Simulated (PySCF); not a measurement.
C$_{2}$H$_{6}$N, charge +1, singlet, at a GFN2-xTB geometry of the parent state (a state made from the parent by changing its charge).

The PySCF input:
```python
from pyscf import gto, scf, dft

mol = gto.Mole()
mol.atom = '''
    C     1.34206891   -0.30342750   -0.00661096
    C     0.14876589    0.55092354   -0.00453656
    N    -1.30721820   -0.07433856    0.00884616
    H     1.32777328   -0.97632740    0.89192972
    H     1.31633528   -0.98796197   -0.89606266
    H     0.10851373    1.19267402   -0.89918986
    H     0.11990906    1.20426517    0.88213160
    H    -1.32833243   -0.69336521    0.82186557
    H    -1.33868028   -0.70389088   -0.79571234
'''
mol.basis = 'sto-3g'
mol.charge = 1
mol.verbose = 4
mol.build()

mf = dft.RKS(mol)
mf.xc = 'tpss'
mf.kernel()
```

Problem. What does this run give for the total energy, Mulliken (on the basis functions themselves) charges in atom order, HOMO-LUMO gap, HOMO energy, nuclear repulsion energy?

Solution. 
* **total energy**: -265.110486 Ry
* **Mulliken (on the basis functions themselves) charges in atom order**: C1 0.09, C2 -0.08, N3 -0.18, H4 0.17, H5 0.17, H6 0.15, H7 0.15, H8 0.27, H9 0.27
* **HOMO-LUMO gap**: 1.27 eV
* **HOMO energy**: -12.82 eV
* **nuclear repulsion energy**: 74.5428 Eh
